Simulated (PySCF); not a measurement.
# Shifts of the heteroatoms

Geometry (Å), atoms numbered from 1 in this order:
```xyz
13

C    -1.0620   -0.9004   -0.1205
C    -0.0956    0.2466   -0.3293
C     1.3555   -0.1832   -0.3103
N    -0.3155    1.2595    0.7692
O    -0.7167    2.3537    0.4445
O    -0.0797    0.9060    1.9020
H    -0.8579   -1.4028    0.8258
H    -2.0970   -0.5546   -0.1225
H    -0.9404   -1.6203   -0.9316
H    -0.3319    0.7975   -1.2388
H     1.5290   -0.8839   -1.1287
H     1.5944   -0.6783    0.6315
H     2.0251    0.6685   -0.4416
```

[PySCF 2.14: PBE0-D3(BJ)/def2-TZVP geometry; shielding tensors at B97-2/pcSseg-2 (GIAO); relativity neglected; gas phase; single conformer; rapidly exchanging positions averaged]

Question: Where does 15N resonate?

Answer: 
```csv
atoms,environment,σ (ppm),δ (ppm)
N4,"nitrogen bonded to C, 2 O",-168.3,5.1
```

Shieldings were converted by a linear fit to measured shifts: 15N (scatter 6.4 ppm rms vs CH3NO2, solution or neat liquid). A few per cent of atoms miss by over 2 rms, more outside the fitted compound classes.

On a 400 MHz spectrometer 15N resonates near 40.5 MHz, so 1 ppm is 40.5 Hz.

Question: Predict the 17O NMR data.

Answer: 
| atoms | environment | σ (ppm) | δ (ppm) |
| --- | --- | --- | --- |
| O5/O6 | oxygen bonded to N | -315.3 | 572.7 |

Shieldings were converted by a linear fit to measured shifts: 17O (scatter 12.2 ppm rms vs liquid water, solution or neat liquid). Occasional misses reach two or three times the rms, and more in compound classes unlike the fitted ones.

On a 300 MHz spectrometer 17O resonates near 40.7 MHz, so 1 ppm is 40.7 Hz.

Time and hardware: the B97-2/pcSseg-2 NMR shielding run behind this (13 atoms in its input) took 45 s (wall time) on one thread of Intel Xeon Platinum 8488C, with a peak memory of 1.4 GiB. The host was shared, so the time is rough.
